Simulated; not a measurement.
**PNH5 radical: a reaction over two bond lengths**

A grid of calculations on the system H₃P + H₂N, spin multiplicity 2, to see where the energy is lowest and how it rises around there.

Computed with an electronic-structure code. Level: UKS PBE0-D4/def2-SVP.

## (1) Reference run: PNH5 radical, relaxed

Input file input.yaml:

```yaml
crystal:
  periodic: [false, false, false]
  atoms:
    - { symbol: H, position_ang: [0.001252, -0.143723, 0.821266] }
    - { symbol: P, position_ang: [0.903285, 1.343567, 0.283741] }
    - { symbol: "N", position_ang: [-0.734201, -1.21538, 0.527538] }
    - { symbol: H, position_ang: [1.607142, 0.666133, -0.779006] }
    - { symbol: H, position_ang: [-0.125183, 1.793074, -0.624152] }
    - { symbol: H, position_ang: [-1.502235, -0.782864, -0.02235] }
    - { symbol: H, position_ang: [-0.150062, -1.660806, -0.207037] }
magnetization:
  spin_polarized: true
  initial_magnetization: 1
basis:
  gaussian: { orbitals: def2-SVP }
hamiltonian:
  xc: pbe0
  dispersion: d4
output:
  forces: true
relax:
  f_tol: 0.02
  max_steps: 120
  constraints: [{ distance: [0, 2] }, { distance: [0, 1] }]
  escape_saddle: false
```

The run is started by

```bash
dft run input.yaml --threads 1 --pin off --max-ram 2560MiB --backend cpu --events-out ev --progress --plain --runs-dir out
```

Output (excerpt; [...] marks lines left out):

```text
Warning: RAYON_NUM_THREADS=1 ignored (pool sized by the plan → 1); use --threads N
[...]
Functional definition: PBE0
[...]
616 factors; integrals over basis functions are off by at most 2.2e-4 eV
[...]
mean field -10848.42461102 eV, -398.6722511288 hartree, gradient 1.8e-5 eV, S^2 0.765258; 0 other end points of the search recorded, 0 dependent functions left out
[...]
reference -10848.42463125 eV, -398.6722518720 hartree; 14, 13 occupied and 43, 44 virtual orbitals, 616 factors
relax step   1: F+E_penalty+E_count = -10848.48715561 eV  Δ(F+E_penalty+E_count) = +0.000e0 eV  max|allowed force component| = 5.484e-1 eV/Å  Δτ_max = 0.0000 Å  (29 SCF iters, accepted)
[...]
relax step   4: F+E_penalty+E_count = -10848.49641983 eV  Δ(F+E_penalty+E_count) = +9.048e-6 eV  max|allowed force component| = 2.045e-2 eV/Å  Δτ_max = 0.0070 Å  (27 SCF iters, rejected (line search))
[...]
relax step   5: F+E_penalty+E_count = -10848.49649395 eV  Δ(F+E_penalty+E_count) = -6.507e-5 eV  max|allowed force component| = 5.070e-3 eV/Å  Δτ_max = 0.0034 Å  (25 SCF iters, accepted)
  distance H 0 - N 2 held at 1.332522 Å   reaction = +2.8165e0 eV/Å
  distance H 0 - P 1 held at 1.820612 Å   reaction = +2.4800e-1 eV/Å
616 factors; integrals over basis functions are off by at most 2.1e-4 eV
mean field -10848.43391618 eV, -398.6725930869 hartree, gradient 1.4e-5 eV, S^2 0.765232; 1 other end points of the search recorded, 0 dependent functions left out
[...]
reference -10848.43393642 eV, -398.6725938307 hartree; 14, 13 occupied and 43, 44 virtual orbitals, 616 factors
Total energy: -10848.49651419 eV, -398.6748935214 hartree
Atom 0 at    -0.000487    -0.139561     0.811483 Å, force    -1.429314    -2.064976    -0.689352 eV/Å
Atom 1 at     0.907104     1.344916     0.275542 Å, force    -0.121982    -0.201391     0.078075 eV/Å
Atom 2 at    -0.735431    -1.212115     0.519760 Å, force     1.552741     2.267561     0.616881 eV/Å
Atom 3 at     1.601088     0.664234    -0.774054 Å, force    -0.001619    -0.000210    -0.002512 eV/Å
Atom 4 at    -0.126116     1.783834    -0.611233 Å, force    -0.000502    -0.001392    -0.002277 eV/Å
Atom 5 at    -1.494821    -0.783494    -0.023301 Å, force    -0.000993     0.000822    -0.000712 eV/Å
Atom 6 at    -0.151340    -1.657813    -0.198198 Å, force     0.001669    -0.000413    -0.000103 eV/Å
Dipole moment:    -0.026211     0.041301    -0.445450 e Å
```

Wall time 12 s (1 thread of Arm Neoverse V1, shared host); peak memory 0.13 GiB.

The steps of the relaxation:

| step | energy from step 1 (eV) | largest force component (eV/Å) |
| --- | --- | --- |
| 1 | 0.0000 | 0.5484 |
| 2 | -0.0084 | 0.1834 |
| 3 | -0.0093 | 0.0206 |
| 4 | -0.0093 | 0.0205 |
| 5 | -0.0093 | 0.0051 |

Distances of close pairs at the start and the end, largest changes first:

| bond | before (Å) | after (Å) | change (Å) |
| --- | --- | --- | --- |
| P2–H5 | 1.444 | 1.431 | -0.013 |
| P2–H4 | 1.444 | 1.431 | -0.013 |
| N3–H6 | 1.039 | 1.027 | -0.012 |
| N3–H7 | 1.039 | 1.027 | -0.012 |

## (2) Setting up the map

The axes are (1) distance H1–N3 (bond that forms): 9 values from 0.918 to 2.118 Å; (2) distance H1–P2 (bond that breaks): 9 values from 1.242 to 2.442 Å.

Relaxed at each point: all other coordinates. Energies count from a guessed transition structure relaxed with its forming and breaking bonds held. Points are written as (first, second).

Of the runs on the grid, 3 are shown in the steps below; the others differ only in the two coordinates.

## (3) Grid point (0.918 Å, 2.258 Å)

Input file input.yaml:

```yaml
crystal:
  periodic: [false, false, false]
  atoms:
    - { symbol: H, position_ang: [-0.201196, -0.462964, 0.929127] }
    - { symbol: P, position_ang: [0.920067, 1.36791, 0.229675] }
    - { symbol: "N", position_ang: [-0.683926, -1.129174, 0.521867] }
    - { symbol: H, position_ang: [1.612054, 0.706535, -0.834722] }
    - { symbol: H, position_ang: [-0.10069, 1.826176, -0.663203] }
    - { symbol: H, position_ang: [-1.447008, -0.71476, -0.01128] }
    - { symbol: H, position_ang: [-0.099303, -1.593722, -0.171465] }
magnetization:
  spin_polarized: true
  initial_magnetization: 1
basis:
  gaussian: { orbitals: def2-SVP }
hamiltonian:
  xc: pbe0
  dispersion: d4
output:
  forces: true
relax:
  f_tol: 0.015
  max_steps: 60
  escape_saddle: false
  constraints: [{ distance: [0, 2] }, { distance: [0, 1] }]
```

The run is started by

```bash
dft run input.yaml --threads 1 --pin off --max-ram 2560MiB --backend cpu --events-out ev --progress --plain --runs-dir out
```

Output:

```text
Warning: RAYON_NUM_THREADS=1 ignored (pool sized by the plan → 1); use --threads N
The last accepted step is kept in <dir> (removed where the run ends without a failure and the disk answers)
Engine: dft, aarch64-unknown-linux-gnu
[... 1 set-up line as earlier in the session ...]
  parameter a = 0.25
  parameter kappa = 0.804
  parameter beta = 0.06672455060314922
  exchange = (1 - a)*pbe_x(kappa = kappa, mu = beta*pi^2/3) + a*exact_x
  correlation = pbe_c(beta = beta)
608 factors; integrals over basis functions are off by at most 3.9e-4 eV
mean field evaluation 1: about -10844.1774 eV, gradient 3.4e1 eV
mean field evaluation 2: about -10832.9461 eV, gradient 5.4e1 eV
mean field evaluation 4: about -10848.9156 eV, gradient 2.1e0 eV
mean field evaluation 8: about -10848.9506 eV, gradient 1.5e-1 eV
mean field evaluation 16: about -10848.9509 eV, gradient 1.6e-4 eV
mean field -10848.95087129 eV, -398.6915908370 hartree, gradient 2.5e-5 eV, S^2 0.755202; 0 other end points of the search recorded, 0 dependent functions left out
the calculation of the forces begins
reference -10848.95089138 eV, -398.6915915751 hartree; 14, 13 occupied and 43, 44 virtual orbitals, 608 factors
relax step   1: F+E_penalty+E_count = -10849.01423035 eV  Δ(F+E_penalty+E_count) = +0.000e0 eV  max|allowed force component| = 2.505e-1 eV/Å  Δτ_max = 0.0000 Å  (29 SCF iters, accepted)
  distance H 0 - N 2 held at 0.918000 Å   reaction = -6.7424e0 eV/Å
  distance H 0 - P 1 held at 2.258000 Å   reaction = -5.0663e-1 eV/Å
these checks for a lower state are left out or cut short: starts, cluster_reference, orbital_swaps, neighbouring_geometries, increment
608 factors; integrals over basis functions are off by at most 3.9e-4 eV
mean field -10848.95369806 eV, -398.6916947186 hartree, gradient 7.5e-5 eV, S^2 0.755192; 0 other end points of the search recorded, 0 dependent functions left out
the calculation of the forces begins
reference -10848.95371801 eV, -398.6916954520 hartree; 14, 13 occupied and 43, 44 virtual orbitals, 608 factors
relax step   2: F+E_penalty+E_count = -10849.01737370 eV  Δ(F+E_penalty+E_count) = -3.143e-3 eV  max|allowed force component| = 1.405e-1 eV/Å  Δτ_max = 0.0268 Å  (27 SCF iters, accepted)
  distance H 0 - N 2 held at 0.918000 Å   reaction = -6.6701e0 eV/Å
  distance H 0 - P 1 held at 2.258000 Å   reaction = -5.0565e-1 eV/Å
these checks for a lower state are left out or cut short: starts, cluster_reference, orbital_swaps, neighbouring_geometries, increment
608 factors; integrals over basis functions are off by at most 3.9e-4 eV
mean field -10848.95504682 eV, -398.6917442848 hartree, gradient 7.1e-5 eV, S^2 0.755197; 0 other end points of the search recorded, 0 dependent functions left out
the calculation of the forces begins
reference -10848.95506682 eV, -398.6917450198 hartree; 14, 13 occupied and 43, 44 virtual orbitals, 608 factors
relax step   3: F+E_penalty+E_count = -10849.01845523 eV  Δ(F+E_penalty+E_count) = -1.082e-3 eV  max|allowed force component| = 3.919e-2 eV/Å  Δτ_max = 0.0317 Å  (28 SCF iters, accepted)
  distance H 0 - N 2 held at 0.918000 Å   reaction = -6.5936e0 eV/Å
  distance H 0 - P 1 held at 2.258000 Å   reaction = -4.8295e-1 eV/Å
these checks for a lower state are left out or cut short: starts, cluster_reference, orbital_swaps, neighbouring_geometries, increment
608 factors; integrals over basis functions are off by at most 3.9e-4 eV
mean field evaluation 32: about -10848.9552 eV, gradient 1.0e-3 eV
mean field -10848.95518939 eV, -398.6917495240 hartree, gradient 1.0e-5 eV, S^2 0.755192; 0 other end points of the search recorded, 0 dependent functions left out
the calculation of the forces begins
reference -10848.95520936 eV, -398.6917502580 hartree; 14, 13 occupied and 43, 44 virtual orbitals, 608 factors
relax step   4: F+E_penalty+E_count = -10849.01860467 eV  Δ(F+E_penalty+E_count) = -1.494e-4 eV  max|allowed force component| = 9.984e-3 eV/Å  Δτ_max = 0.0076 Å  (26 SCF iters, accepted)
  distance H 0 - N 2 held at 0.918000 Å   reaction = -6.5902e0 eV/Å
  distance H 0 - P 1 held at 2.258000 Å   reaction = -4.8756e-1 eV/Å
608 factors; integrals over basis functions are off by at most 3.9e-4 eV
mean field -10848.95518939 eV, -398.6917495240 hartree, gradient 1.0e-5 eV, S^2 0.755192; 1 other end points of the search recorded, 0 dependent functions left out
the calculation of the forces begins
reference -10848.95520936 eV, -398.6917502580 hartree; 14, 13 occupied and 43, 44 virtual orbitals, 608 factors
Total energy: -10849.01862465 eV, -398.6940807268 hartree
Atom 0 at    -0.207805    -0.474256     0.934265 Å, force     3.207128     4.340458     3.183398 eV/Å
Atom 1 at     0.911176     1.355122     0.227286 Å, force     0.242578     0.396531    -0.151630 eV/Å
Atom 2 at    -0.687842    -1.133581     0.512862 Å, force    -3.443196    -4.729011    -3.023038 eV/Å
Atom 3 at     1.618562     0.715682    -0.840930 Å, force     0.000221    -0.002037     0.000173 eV/Å
Atom 4 at    -0.095292     1.838150    -0.669354 Å, force    -0.002162    -0.000345     0.000200 eV/Å
Atom 5 at    -1.452525    -0.704832    -0.001141 Å, force    -0.009984     0.002877    -0.003818 eV/Å
Atom 6 at    -0.086276    -1.596283    -0.162989 Å, force     0.005415    -0.008473    -0.005286 eV/Å
Dipole moment:    -0.005918     0.055481    -0.374570 e Å
```

Wall time 9.8 s (1 thread of Arm Neoverse V1, shared host); peak memory 0.13 GiB.

Step by step:

| step | energy from step 1 (eV) | largest force component (eV/Å) |
| --- | --- | --- |
| 1 | 0.0000 | 0.2505 |
| 2 | -0.0031 | 0.1405 |
| 3 | -0.0042 | 0.0392 |
| 4 | -0.0044 | 0.0100 |

Close pairs (by a distance rule), those that changed most:

| bond | before (Å) | after (Å) | change (Å) |
| --- | --- | --- | --- |
| N3–H7 | 1.019 | 1.016 | -0.003 |
| N3–H6 | 1.019 | 1.016 | -0.003 |
| P2–H4 | 1.432 | 1.432 | +0.000 |
| P2–H5 | 1.431 | 1.432 | +0.000 |
| H1–N3 | 0.918 | 0.918 | +0.000 |

That is −50 kJ/mol from the zero.

[end of part 1 of 2]
